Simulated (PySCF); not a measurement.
PySCF input:

```python
from pyscf import gto, scf, dft

mol = gto.M(
    atom='''
    Na   -0.00000000   -0.00000000   -1.52231061
    Cl    0.00000000    0.00000000    0.98502451
    ''',
    basis='def2-tzvpd',
    charge=-1,
    spin=1,
    symmetry='C2v',
    verbose=4,
)

mf = dft.UKS(mol, xc='m062x').density_fit(auxbasis='def2-universal-jkfit')
mf.grids.level = 4
mf.conv_tol = 1e-9
mf.max_cycle = 100
mf.max_memory = 1500
mf.kernel()
if not mf.converged:
    mf = mf.newton()
    mf.kernel(mf.make_rdm1())
mf.analyze()
```

Task: Predict the final energy.

Result: -622.55808 Eh (M06-2X/def2-TZVPD).
